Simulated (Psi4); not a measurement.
# C3HF3 (3,3,3-trifluoroprop-1-yne) at HSE06/cc-pVDZ, part 2 of 2

Psi4 1.11.

**3. The distorted shape at the same level**

c3hf3.json reads:

```json
{
  "schema_name": "qcschema_input",
  "schema_version": 1,
  "molecule": {
    "schema_name": "qcschema_molecule",
    "schema_version": 2,
    "symbols": ["C", "C", "C", "F", "F", "F", "H"],
    "geometry": [2.4259756, -2.65097584, -0.56493929, 0.81921706, -1.06464524, -0.6387142, -1.14483199, 0.87430825, -0.72870296, -3.37537022, -0.11562478, -1.36850753, -0.585851, 2.66127107, -2.41953541, -1.50229447, 2.33628731, 2.1851848, 3.85810454, -4.06481223, -0.49923352],
    "molecular_charge": 0,
    "molecular_multiplicity": 1,
    "fix_symmetry": "c1"
  },
  "driver": "gradient",
  "model": {
    "method": "hse06",
    "basis": "cc-pVDZ"
  },
  "keywords": {
    "puream": true,
    "e_convergence": 1e-09,
    "d_convergence": 1e-08,
    "scf_type": "pk",
    "dft_radial_points": 99,
    "dft_spherical_points": 590
  }
}
```

Launch:

```
psi4 --qcschema c3hf3.json -n 1 --memory 2200MB
```

stdout:

```text
Psi4 1.11 release

gradient() will perform analytic gradient computation.

   => Loading Basis Set <=

    Name: CC-PVDZ
    Role: ORBITAL
    Keyword: BASIS

         ---------------------------------------------------------
                                   SCF
                              RKS Reference
                        1 Threads,   2098 MiB Core
         ---------------------------------------------------------

  ==> Geometry <==

    Molecular point group: c1
    Full point group: C1

    Geometry (in Bohr), charge = 0, multiplicity = 1:

       Center              X                  Y                   Z               Mass
    ------------   -----------------  -----------------  -----------------  -----------------
         C            3.220688789561    -3.231346139194     0.011033207813    12.000000000000
         C            1.613930249561    -1.645015539194    -0.062741702187    12.000000000000
         C           -0.350118800439     0.293937950806    -0.152730462187    12.000000000000
         F           -2.580657030439    -0.695995079194    -0.792535032187    18.998403162730
         F            0.208862189561     2.080900770806    -1.843562912187    18.998403162730
         F           -0.707581280439     1.755917010806     2.761157297813    18.998403162730
         H            4.652817729561    -4.645182529194     0.076738977813     1.007825032230

  Running in c1 symmetry.

  Rotational constants: A =      0.15785  B =      0.09341  C =      0.08473 [cm^-1]
  Rotational constants: A =   4732.10285  B =   2800.44879  C =   2540.06871 [MHz]
  Nuclear repulsion =  218.459156839263983

  Charge       = 0
  Multiplicity = 1
  Electrons    = 46
  Nalpha       = 23
  Nbeta        = 23

  ==> Algorithm <==

  SCF Algorithm Type is PK.
  DIIS enabled.
  MOM disabled.
  Fractional occupation disabled.
  Guess Type is SAD.
  Energy threshold   = 1.00e-09
  Density threshold  = 1.00e-08
  Integral threshold = 1.00e-12

  ==> Primary Basis <==

  Basis Set: CC-PVDZ
    Blend: CC-PVDZ
    Number of shells: 39
    Number of basis functions: 89
    Number of Cartesian functions: 95
    Spherical Harmonics?: true
    Max angular momentum: 2

  ==> DFT Potential <==

   => LibXC <=

    Version 7.1.2

   => Composite Functional: HSE06 <=

    HSE06 Hyb-GGA Exchange-Correlation Functional

    Deriv               =              1
    GGA                 =           TRUE
    Meta                =          FALSE

    Exchange Hybrid     =           TRUE
    MP2 Hybrid          =          FALSE

   => Exchange Functionals <=

    1.0000   short-range part of the PBE (default w=0 gives PBEh) [omega = 0.1100]
    -0.2500   short-range part of the PBE (default w=0 gives PBEh) [omega = 0.1100]

   => Exact (HF) Exchange <=

    -0.2500            HF,LR [omega = 0.1100]
    0.2500               HF

   => Correlation Functionals <=

    1.0000   Perdew, Burke & Ernzerhof

   => LibXC Density Thresholds  <==

    XC_HYB_GGA_XC_HSE06:  1.00E-15

   => Molecular Quadrature <=

    Radial Scheme          =       TREUTLER
    Pruning Scheme         =           NONE
    Nuclear Scheme         =       TREUTLER

    Blocking Scheme        =         OCTREE
    BS radius alpha        =              1
    Pruning alpha          =              1
    Radial Points          =             99
    Spherical Points       =            590
    Total Points           =         388969
    Total Blocks           =           2812
    Max Points             =            256
    Max Functions          =             89
    Weights Tolerance      =       1.00E-15

  ==> Integral Setup <==

  Using in-core PK algorithm.
   Calculation information:
      Number of atoms:                   7
      Number of AO shells:              39
      Number of primitives:            137
      Number of atomic orbitals:        95
      Number of basis functions:        89

      Integral cutoff                 1.00e-12
      Number of threads:                 1

  Performing in-core PK
  Using 24066045 doubles for integral storage.
  We computed 277366 shell quartets total.
  Whereas there are 304590 unique shell quartets.

  Computing range-separated integrals for PK
  We computed 277366 wK shell quartets total.
  Whereas there are 304590 wK unique shell quartets.

  ==> DiskJK: Disk-Based J/K Matrices <==

    J tasked:                  Yes
    K tasked:                  Yes
    wK tasked:                 Yes
    Omega:               1.100E-01
    Memory [MiB]:              791
    Schwarz Cutoff:          1E-12

  Cached 100.0% of DFT collocation blocks in 0.764 [GiB].

  Minimum eigenvalue in the overlap matrix is 3.2425095213E-04.
  Reciprocal condition number of the overlap matrix is 8.2297122862E-05.
    Using symmetric orthogonalization.

  ==> Pre-Iterations <==

  SCF Guess: Superposition of Atomic Densities via on-the-fly atomic UHF (no occupation information).

   -------------------------
    Irrep   Nso     Nmo
   -------------------------
     A         89      89
   -------------------------
    Total      89      89
   -------------------------

  ==> Iterations <==

                        Total Energy        Delta E     RMS |[F,P]|

   @RKS iter SAD:  -413.21289679947120   -4.13213e+02   0.00000e+00
   @RKS iter   1:  -413.76319743467019   -5.50301e-01   7.10366e-03 DIIS/ADIIS
   @RKS iter   2:  -413.47994953711367    2.83248e-01   1.19911e-02 DIIS/ADIIS
   @RKS iter   3:  -413.92163610887474   -4.41687e-01   2.88840e-03 DIIS/ADIIS
   @RKS iter   4:  -413.95074167526099   -2.91056e-02   9.12999e-04 DIIS/ADIIS
   @RKS iter   5:  -413.95317215793870   -2.43048e-03   4.02357e-04 DIIS/ADIIS
   @RKS iter   6:  -413.95371744369669   -5.45286e-04   1.50319e-04 DIIS/ADIIS
   @RKS iter   7:  -413.95379983285761   -8.23892e-05   2.99188e-05 DIIS
   @RKS iter   8:  -413.95380227987670   -2.44702e-06   6.06554e-06 DIIS
   @RKS iter   9:  -413.95380241552795   -1.35651e-07   5.98960e-07 DIIS
   @RKS iter  10:  -413.95380241662582   -1.09787e-09   9.45884e-08 DIIS
   @RKS iter  11:  -413.95380241664731   -2.14868e-11   1.18528e-08 DIIS
   @RKS iter  12:  -413.95380241666834   -2.10321e-11   2.18644e-09 DIIS
  Energy and wave function converged.

  ==> Post-Iterations <==

   Electrons on quadrature grid:
      Ntotal   =   46.0000002472 ; deviation = 2.472e-07

    Orbital Energies [Eh]
    ---------------------

    Doubly Occupied:

       1A    -24.840198     2A    -24.840185     3A    -24.741413
       4A    -10.509343     5A    -10.282142     6A    -10.275947
       7A     -1.342034     8A     -1.275337     9A     -1.126836
      10A     -0.835198    11A     -0.749123    12A     -0.638984
      13A     -0.610357    14A     -0.566518    15A     -0.563232
      16A     -0.475927    17A     -0.470662    18A     -0.451700
      19A     -0.403265    20A     -0.368730    21A     -0.364507
      22A     -0.335091    23A     -0.332594

    Virtual:

      24A     -0.083132    25A     -0.028586    26A      0.030570
      27A      0.059285    28A      0.186287    29A      0.190518
      30A      0.196039    31A      0.283771    32A      0.372342
      33A      0.417045    34A      0.421456    35A      0.507381
      36A      0.512813    37A      0.538364    38A      0.622044
      39A      0.628813    40A      0.662821    41A      0.824326
      42A      0.904697    43A      0.906968    44A      0.952220
      45A      0.961034    46A      1.017579    47A      1.027638
      48A      1.030517    49A      1.135183    50A      1.232746
      51A      1.239886    52A      1.241408    53A      1.258775
      54A      1.276914    55A      1.293789    56A      1.308564
      57A      1.325816    58A      1.348336    59A      1.373170
      60A      1.399172    61A      1.433182    62A      1.483741
      63A      1.653758    64A      1.685792    65A      1.739253
      66A      1.821973    67A      1.998120    68A      2.289767
      69A      2.302280    70A      2.313023    71A      2.325238
      72A      2.540034    73A      2.646979    74A      3.182118
      75A      3.496426    76A      3.500828    77A      3.508630
      78A      3.520365    79A      3.561119    80A      3.614423
      81A      3.622244    82A      3.642373    83A      3.646511
      84A      3.756884    85A      3.848497    86A      3.863644
      87A      3.965516    88A      4.030266    89A      4.054850

    Final Occupation by Irrep:
              A
    DOCC [    23 ]
    NA   [    23 ]
    NB   [    23 ]

  @RKS Final Energy:  -413.95380241666834

   => Energetics <=

    Nuclear Repulsion Energy =            218.4591568392639829
    One-Electron Energy =               -1005.6089656688329796
    Two-Electron Energy =                 409.9153856028027008
    DFT Exchange-Correlation Energy =     -36.7193791899020283
    Empirical Dispersion Energy =           0.0000000000000000
    VV10 Nonlocal Energy =                  0.0000000000000000
    Total Energy =                       -413.9538024166683385

Computation Completed

Properties will be evaluated at   0.000000,   0.000000,   0.000000 [a0]

Properties computed using the SCF density matrix

 Multipole Moments:

 ------------------------------------------------------------------------------------
     Multipole            Electronic (a.u.)      Nuclear  (a.u.)        Total (a.u.)
 ------------------------------------------------------------------------------------

 L = 1.  Multiply by 2.5417464519 to convert [e a0] to [Debye]
 Dipole X            :         -3.0814855            3.8454341            0.7639486
 Dipole Y            :          2.8963715           -3.8723206           -0.9759491
 Dipole Z            :         -0.5264921           -0.0243606           -0.5508527
 Magnitude           :                                                    1.3562938

 ------------------------------------------------------------------------------------

	total time  =         19 seconds =       0.32 minutes

         ------------------------------------------------------------
                                   SCF GRAD
         ------------------------------------------------------------

  ==> Geometry <==

    Molecular point group: c1
    Full point group: C1

    Geometry (in Bohr), charge = 0, multiplicity = 1:

       Center              X                  Y                   Z               Mass
    ------------   -----------------  -----------------  -----------------  -----------------
         C            3.220688789561    -3.231346139194     0.011033207813    12.000000000000
         C            1.613930249561    -1.645015539194    -0.062741702187    12.000000000000
         C           -0.350118800439     0.293937950806    -0.152730462187    12.000000000000
         F           -2.580657030439    -0.695995079194    -0.792535032187    18.998403162730
         F            0.208862189561     2.080900770806    -1.843562912187    18.998403162730
         F           -0.707581280439     1.755917010806     2.761157297813    18.998403162730
         H            4.652817729561    -4.645182529194     0.076738977813     1.007825032230

  Nuclear repulsion =  218.459156839263983

  ==> Basis Set <==

  Basis Set: CC-PVDZ
    Blend: CC-PVDZ
    Number of shells: 39
    Number of basis functions: 89
    Number of Cartesian functions: 95
    Spherical Harmonics?: true
    Max angular momentum: 2

  ==> DirectJKGrad: Integral-Direct SCF Gradients <==

    Gradient:                    1
    J tasked:                  Yes
    K tasked:                  Yes
    wK tasked:                 Yes
    Omega:               1.100E-01
    Integrals threads:           1
    Schwarz Cutoff:          1E-12

  ==> DFT Potential <==

   => LibXC <=

    Version 7.1.2

   => Composite Functional: HSE06 <=

    HSE06 Hyb-GGA Exchange-Correlation Functional

    Deriv               =              1
    GGA                 =           TRUE
    Meta                =          FALSE

    Exchange Hybrid     =           TRUE
    MP2 Hybrid          =          FALSE

   => Exchange Functionals <=

    1.0000   short-range part of the PBE (default w=0 gives PBEh) [omega = 0.1100]
    -0.2500   short-range part of the PBE (default w=0 gives PBEh) [omega = 0.1100]

   => Exact (HF) Exchange <=

    -0.2500            HF,LR [omega = 0.1100]
    0.2500               HF

   => Correlation Functionals <=

    1.0000   Perdew, Burke & Ernzerhof

   => LibXC Density Thresholds  <==

    XC_HYB_GGA_XC_HSE06:  1.00E-15

   => Molecular Quadrature <=

    Radial Scheme          =       TREUTLER
    Pruning Scheme         =           NONE
    Nuclear Scheme         =       TREUTLER

    Blocking Scheme        =         OCTREE
    BS radius alpha        =              1
    Pruning alpha          =              1
    Radial Points          =             99
    Spherical Points       =            590
    Total Points           =         388969
    Total Blocks           =           2812
    Max Points             =            256
    Max Functions          =             89
    Weights Tolerance      =       1.00E-15

  -Total Gradient:
     Atom            X                  Y                   Z
    ------   -----------------  -----------------  -----------------
       1       -0.014267721816     0.014008995268    -0.000851610100
       2        0.028492910124    -0.034127497032    -0.014543242173
       3        0.007982902686    -0.020212116498    -0.032215209794
       4       -0.011662612505    -0.013447944344    -0.018951322121
       5        0.005129496605     0.003269964071    -0.025278501078
       6       -0.011127365478     0.045806615301     0.091490141641
       7       -0.004572766025     0.004725089703     0.000344151040

	total time  =          9 seconds =       0.15 minutes

    Psi4 run time: 0:00:28.91
```

The result, in JSON:

```text
{
 "driver": "gradient",
 "model": {
  "method": "hse06",
  "basis": "cc-pVDZ"
 },
 "success": true,
 "return_result": [-0.014267721815619583, 0.01400899526750829, -0.0008516100999595606, 0.028492910123747966, -0.03412749703184223, -0.014543242172969777, 0.007982902685946827, -0.020212116497796476, -0.03221520979414322, -0.011662612505063896, -0.013447944344090135, -0.018951322120998704, 0.0051294966054668545, 0.003269964070828385, -0.025278501077772048, -0.011127365477800676, 0.04580661530136409, 0.09149014164081225, -0.004572766025176506, 0.004725089702664637, 0.00034415104025936963],
 "properties": {
  "calcinfo_nbasis": 89,
  "calcinfo_nmo": 89,
  "calcinfo_nalpha": 23,
  "calcinfo_nbeta": 23,
  "calcinfo_natom": 7,
  "nuclear_repulsion_energy": 218.45915683926398,
  "return_energy": -413.95380241666834,
  "return_gradient": [-0.014267721815619583, 0.01400899526750829, -0.0008516100999595606, 0.028492910123747966, -0.03412749703184223, -0.014543242172969777, 0.007982902685946827, -0.020212116497796476, -0.03221520979414322, -0.011662612505063896, -0.013447944344090135, -0.018951322120998704, 0.0051294966054668545, 0.003269964070828385, -0.025278501077772048, -0.011127365477800676, 0.04580661530136409, 0.09149014164081225, -0.004572766025176506, 0.004725089702664637, 0.00034415104025936963],
  "scf_one_electron_energy": -1005.608965668833,
  "scf_two_electron_energy": 409.9153856028027,
  "scf_xc_energy": -36.71937918990203,
  "scf_dipole_moment": [0.7639485756653985, -0.9759491008399142, -0.550852726717819],
  "scf_total_energy": -413.95380241666834,
  "scf_total_gradient": [-0.014267721815619583, 0.01400899526750829, -0.0008516100999595606, 0.028492910123747966, -0.03412749703184223, -0.014543242172969777, 0.007982902685946827, -0.020212116497796476, -0.03221520979414322, -0.011662612505063896, -0.013447944344090135, -0.018951322120998704, 0.0051294966054668545, 0.003269964070828385, -0.025278501077772048, -0.011127365477800676, 0.04580661530136409, 0.09149014164081225, -0.004572766025176506, 0.004725089702664637, 0.00034415104025936963],
  "scf_iterations": 12
 }
}
```

Run time: 30 s. Hardware: 1 thread of AMD EPYC 9R45 (Zen 5), shared host; peak memory 1.2 GiB.

**4. Summary of results**

This closing draws on all 2 parts.

At HSE06/cc-pVDZ:

| quantity | value |
| --- | --- |
| first shape: total energy | -414.00967 Eh |
| first shape: dipole moment | 2.19 D |
| first shape: HOMO energy | -8.71 eV |
| first shape: LUMO energy | -0.32 eV |
| first shape: HOMO–LUMO gap | 8.39 eV |
| first shape: largest force on an atom | 1.236 eV/Å |
| distorted shape: total energy | -413.95380 Eh |
| distorted shape: dipole moment | 3.45 D |
| distorted shape: HOMO energy | -9.05 eV |
| distorted shape: LUMO energy | -2.26 eV |
| distorted shape: HOMO–LUMO gap | 6.79 eV |
| distorted shape: largest force on an atom | 5.292 eV/Å |
| energy change with the C3–F6 bond stretched from 1.335 to 1.735 Å | 1.520 eV |

What this shows: With the C3–F6 bond stretched from 1.335 to 1.735 Å the energy rises by 1.52 eV (147 kJ/mol). The first shape isn't relaxed at this level, so the change isn't measured from a minimum. The largest force (first shape) is 1.24 eV/Å: the shape isn't a stationary point for this species at this level.
